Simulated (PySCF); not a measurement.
Atom-mapped SMILES (the numbers label the heavy atoms): `[CH3:1][c:2]1[cH:3][cH:4][o:5][cH:6]1`. Each H is labelled by its parent atom.

GIAO PBE0/pcSseg-1 shifts (PySCF 2.14, gas phase, non-relativistic, equivalent atoms averaged), each against references optimised in the same way as the molecule (TMS, H2O).

On the GFN2-xTB geometry: C4 148.1, C6 144.0, C2 127.7, C3 118.7, C1 12.2, O5 297.4, H(C4) 7.46, H(C6) 7.33, H(C3) 6.56, H(C1) 2.27 ppm.

What changes on the PBE0-D3(BJ)/def2-SVP geometry?

Results:


```tsv
atoms	δ (ppm)	change
C4	146.8	-1.3
C6	143.0	-1.0
C2	125.6	-2.1
C3	117.5	-1.2
C1	11.7	-0.5
O5	299.9	+2.5
H(C4)	7.31	-0.15
H(C6)	7.18	-0.15
H(C3)	6.41	-0.15
H(C1)	2.14	-0.13
```

Bonds between heavy atoms that differ most (equivalent bonds averaged): C2–C3 1.423 → 1.437 Å, C4–O5 1.342 → 1.346 Å, O5–C6 1.346 → 1.350 Å, C3–C4 1.358 → 1.362 Å, C6–C2 1.362 → 1.365 Å. Mean change of bonds to hydrogen: C–H +0.014 Å.

Timing: of two timed runs behind this (PBE0/pcSseg-1 NMR shielding; inputs of 12 atoms), the shorter needed 14 s of wall time and the longer 16 s, on one thread (processor not recorded).
